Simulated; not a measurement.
Band gap (eV) of solids, some layered (such as Bi2Se3 and MoTe2), some built of chains (Se, TlInSe2, TlGaTe2) and some neither (SnPS3, SnPSe3), at two levels: HSE06 (plane waves, PAW), and PBE0 (PAW).

HSE06 values are at the measured cell, PBE0 values at the measured cell.

```csv
solid,HSE06,PBE0
rhombohedral A7 Bi,0.00,0.00
trigonal Se,1.78,2.42
"SnPS3 (Pc, No. 7)",2.39,?
tetradymite Bi2Se3,0.65,1.17
"TlInSe2 (I4/mcm, No. 140)",1.12,1.73
2H MoTe2,1.11,1.75
rhombohedral A7 As,0.00,0.00
litharge SnO,0.42,1.05
"TlGaTe2 (I4/mcm, No. 140)",0.83,?
"SnPSe3 (P2₁/c, No. 14)",1.77,2.38
```

Question: Estimate the withheld PBE0 values from the other rows.

Answer: One way: carry over the typical difference. The differences PBE0 − HSE06 of the other rows, in order: 0.00, 0.00, 0.52, 0.61, 0.61, 0.63, 0.64, 0.64; median 0.610. SnPS3 (Pc, No. 7): 2.39 + (0.610) = 3.00 eV; the run gives 3.04 eV. TlGaTe2 (I4/mcm, No. 140): 0.83 + (0.610) = 1.44 eV; the run gives 1.39 eV. The differences spread from 0.00 to 0.64, so such an estimate is rough. SnPS3 (Pc, No. 7) lies outside that spread.

Over all 10 rows PBE0 is the larger in 8.

Database compounds that came out metallic weren't drawn.

The program's runs of these crystals have no spin polarisation.

Spin–orbit coupling is included only where a level's name says +SOC; with heavier elements it mostly lowers gaps and can invert bands. A gap of zero means that the bands touch or overlap. Density-functional gaps are differences of (generalised) Kohn–Sham levels. The program's density-functional and Hartree–Fock values are scalar-relativistic unless marked +SOC, with PAW data made under PBE.
